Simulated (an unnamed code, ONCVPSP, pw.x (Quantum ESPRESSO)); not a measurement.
## Equation-of-state test of one ONCV potential (Ra)

- Element: radium (Ra)
- Generator: ONCVPSP 4.0.1.1 (patched build)
- Type: optimised norm-conserving Vanderbilt (ONCV)
- Functional: PBE
- Relativity: scalar-relativistic
- Frozen core: [Xe] 4f14 5d10
- Valence charge: 10
- Reference configuration: 6s2 6p6 7s2
- Partial waves: 6s+7s: rc 3.25 bohr, ncon 3, nbas 6, qcut 3.6 1/bohr, 2 projectors; 6p: rc 2.75 bohr, ncon 4, nbas 7, qcut 3.6 1/bohr, 2 projectors, debl 2.7 Ha; d scattering state at 0.32 Ha: rc 3.15 bohr, ncon 3, nbas 7, qcut 2.9 1/bohr, 1 projector
- Local potential: polynomial inside 2.50 bohr (lpopt 5, dvloc0 0 Ha)
- Core correction: Teter function, fcfact 2.75, rcfact 1.8

In the d channel the program set the typed energies aside and used 0.050 Ha.

Atomic tests: cutoffs needed: 3.9 Ha and 10.0 Ha (the cutoffs (Ha) at which the residual kinetic energy of the hardest occupied pseudo-wave falls to 1 and 0.1 mHa per electron) The cutoffs count occupied waves only; projector 2 of the p channel, the hardest unoccupied one, needs 12 Ha at the loose tolerance.; ghost test: no bound ghost flagged; no localised positive-energy state flagged; largest excitation error: -94 meV (all-electron minus pseudo) for 6s2 6p6 7s0, out of 4 test configurations.

Crystal test: fcc Ra in pw.x 7.5, no spin, 9³ k-points, Fermi–Dirac smearing 0.01 Ry, cutoffs 50/200 Ry. The reference is all-electron LAPW (unnamed code) with the same functional, mesh and smearing; V0 and B0 come from Birch–Murnaghan fits to the pressures at five volumes. Errors are pseudo minus all-electron; Δ is the rms difference of the E(V) curves that follow from these fits, minima aligned, over ±6 % about the mean V0. Mesh and smearing are coarse, so the numbers serve the comparison and aren't converged zero-temperature values; the lattice is a test structure that the element need not adopt.

```
V (Å³/atom)  P all-electron (GPa)  P pseudo (GPa)
     64.820                  0.85            0.98
     66.526                  0.60            0.72
     68.232                  0.38            0.49
     69.938                  0.19            0.28
     71.644                  0.01            0.09
```

The all-electron pressure does not pass through zero within these volumes, so pressures are compared.

Pseudopotential: mean pressure error (GPa): +0.11.

Problem. At the middle volume, how do free energy and pressure move when the wave cutoff is lowered (ecutrho kept at four times it)?

Solution.

```json
{"cutoff (Ry)": "22", "shift of F (meV/atom)": "+11.8", "shift of P (GPa)": "-0.05"}
{"cutoff (Ry)": "30", "shift of F (meV/atom)": "+8.9", "shift of P (GPa)": "-0.03"}
{"cutoff (Ry)": "40", "shift of F (meV/atom)": "+0.9", "shift of P (GPa)": "-0.02"}
```

The run at the middle volume (35 k-points, 7 iterations) took about 16 s on one core of a shared host (Intel(R) Xeon(R) Platinum 8259CL CPU @ 2.50GHz, 48 threads, 187 GiB, load 29).
